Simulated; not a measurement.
The gradient vanishes at this geometry of H3Si.

```xyz
4

Si     0.0255     0.1712     0.2971
H     -0.4350     1.1485    -0.7572
H      1.3907    -0.3830    -0.0315
H     -0.9812    -0.9367     0.4917
```
Charge 0, spin multiplicity 2.

### Question
Minimum or saddle, according to PBE/cc-pVDZ, unrestricted?

### Answer
Minimum. Vibrational wavenumbers (cm⁻¹): 703, 887, 887, 2112, 2161, 2161. At this point <S²> = 0.75.
